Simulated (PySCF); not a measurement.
**C3H4F (SMILES C=[C]CF): a chain of runs**

Wanted: the energy (UXLYP-D4/6-31G*), then a single-point energy (UMP2/ma-def2-TZVP) of C3H4F. 

Program for the calculation: PySCF 2.14.0.

### Step 1. The system as given

C3H4F: 8 atoms, total charge 0, spin state doublet. SMILES: `C=[C]CF`. Geometry: relaxed at GFN2-xTB.

Bond lengths: C1–C2 1.290 Å, C2–C3 1.449 Å, C3–F4 1.402 Å, C1–H5 1.080 Å, C1–H6 1.092 Å, C3–H7 1.096 Å, C3–H8 1.097 Å. Angles: C1–C2–C3 144.1°, C2–C3–F4 112.5°, C2–C1–H5 122.3°, C2–C1–H6 123.5°, C2–C3–H7 111.3°, C2–C3–H8 111.3°, F4–C3–H7 105.8°, F4–C3–H8 105.8°, H5–C1–H6 114.2°, H7–C3–H8 109.9°.

### Step 2. A single-point energy at UXLYP-D4/6-31G(d) (density fitting with cc-pvqz-jkfit, spherical functions, max memory mb 1860) (run 4)

File mol.xyz:

```xyz
8

C     -0.866440     1.161390     0.224150
C     -0.027620     0.398090    -0.390100
C      0.709960    -0.845950    -0.302770
F      0.461970    -1.535070     0.892340
H     -1.212620     2.094330    -0.195830
H     -1.283190     0.930600     1.206420
H      1.791830    -0.669550    -0.325990
H      0.426100    -1.533830    -1.108210
```

File calc.py:

```python
from pyscf import gto, dft

mol = gto.M(
    atom='mol.xyz',
    max_memory=1860,
    verbose=3,
    spin=1,
    basis='6-31g*',
)

mf = dft.UKS(mol)
mf.xc = 'xlyp'
mf = mf.density_fit(auxbasis='cc-pvqz-jkfit')
mf.disp = 'd4'
mf.kernel()
if not mf.converged:
    mf = mf.newton().run(mf.mo_coeff, mf.mo_occ)

e_tot = mf.e_tot
print(f'total energy: {e_tot:.8f} hartree')
```

The run is started by

```sh
$ OMP_NUM_THREADS=1 python calc.py
```

The log of the run:

```text
converged SCF energy = -216.546039506297  <S^2> = 0.755707  2S+1 = 2.0056989
total energy: -216.54603951 hartree
```

Run time: 8.7 s. Hardware: 1 thread of Intel Xeon Platinum 8488C (Sapphire Rapids), shared host; peak memory 0.31 GiB.

### Step 3. A single-point energy at UMP2/ma-def2-TZVP (density fitting, max memory mb 1860) (run 6)

File run.py:

```python
from pyscf import gto, scf, mp

system = gto.M(
    atom=[
    ('C', (-0.866440, 1.161390, 0.224150)),
    ('C', (-0.027620, 0.398090, -0.390100)),
    ('C', (0.709960, -0.845950, -0.302770)),
    ('F', (0.461970, -1.535070, 0.892340)),
    ('H', (-1.212620, 2.094330, -0.195830)),
    ('H', (-1.283190, 0.930600, 1.206420)),
    ('H', (1.791830, -0.669550, -0.325990)),
    ('H', (0.426100, -1.533830, -1.108210)),
],
    basis='ma-def2-tzvp',
    spin=1,
    charge=0,
    max_memory=1860,
    verbose=4,
)

mf = scf.UHF(system)
mf = mf.density_fit()
mf.max_cycle = 100
mf.kernel()

pt = mp.MP2(mf, frozen=4).run()
e_tot = pt.e_tot
print('E = %.10f Eh' % e_tot)
dip = mf.dip_moment()
pop, q = mf.mulliken_pop()
```

The run is started by

```sh
$ OMP_NUM_THREADS=1 python run.py
```

The log of the run:

```text
PySCF version 2.14.0

[... 54 lines left out ...]
WARN: Even tempered Gaussians are generated as DF auxbasis for  F C H
[... 70 lines left out ...]
converged SCF energy = -215.366921411748  <S^2> = 0.89580663  2S+1 = 2.1408471
[... 1 line left out ...]
******** <class 'pyscf.mp.dfump2.DFUMP2'> ********
nocc = (np.int64(12), np.int64(11)), nmo = (160, 160)
frozen orbitals 4
E(DFUMP2) = -216.05281976384  E_corr = -0.685898352091675
E(SCS-DFUMP2) = -216.04337832603  E_corr = -0.676456914281814
E_corr(same-spin) = -0.169178201801764
E_corr(oppo-spin) = -0.516720150289911
E = -216.0528197638 Eh
Dipole moment(X, Y, Z, Debye):  0.25102,  0.77631, -1.29256
 ** Mulliken pop       alpha | beta **
pop of  0 C 1s        0.42712 | 0.42761
pop of  0 C 2s        0.56228 | 0.56103
pop of  0 C 3s        0.23931 | 0.25819
[... 161 lines of this table left out ...]
In total            16.00000 | 15.00000
 ** Mulliken atomic charges   ( Nelec_alpha | Nelec_beta ) **
charge of  0C =     -0.26124  (     2.82528      3.43597 )
charge of  1C =     -0.05558  (     3.74139      2.31419 )
charge of  2C =      0.12426  (     2.89182      2.98392 )
[... 4 lines of this table left out ...]
charge of  7H =      0.11858  (     0.44983      0.43159 )
```

Run time: 6.6 s. Hardware: 1 thread of Intel Xeon Platinum 8488C (Sapphire Rapids), shared host; peak memory 0.29 GiB.

### Step 4. What came out

```
                                                                            quantity          value
                                                run 4, UXLYP-D4/6-31G*: total energy  -216.54604 Eh
                                               run 4, UXLYP-D4/6-31G*: dipole moment         1.03 D
                          run 4, UXLYP-D4/6-31G*: HOMO energy (highest over α and β)       -4.98 eV
                           run 4, UXLYP-D4/6-31G*: LUMO energy (lowest over α and β)       -3.04 eV
                                           run 4, UXLYP-D4/6-31G*: dispersion energy  -25.29 kJ/mol
                                                        run 4, UXLYP-D4/6-31G*: ⟨S²⟩          0.756
                                              run 6, UMP2/ma-def2-TZVP: total energy  -216.05282 Eh
                      run 6, UMP2/ma-def2-TZVP: dipole moment (Hartree–Fock density)         1.53 D
run 6, UMP2/ma-def2-TZVP: HOMO energy (Hartree–Fock orbitals) (highest over α and β)      -10.81 eV
 run 6, UMP2/ma-def2-TZVP: LUMO energy (Hartree–Fock orbitals) (lowest over α and β)        1.31 eV
               run 6, UMP2/ma-def2-TZVP: correlation energy (4 core orbitals frozen)     -685.9 mEh
                                                      run 6, UMP2/ma-def2-TZVP: ⟨S²⟩          0.896
```

**Reading.** Mulliken charges (run 4, UXLYP-D4/6-31G*) run from -0.36 on C1 to +0.15 on H6; they depend strongly on the basis. ⟨S²⟩ (run 6, UMP2/ma-def2-TZVP) is 0.90 where a pure doublet has 0.75: the reference is spin-contaminated.
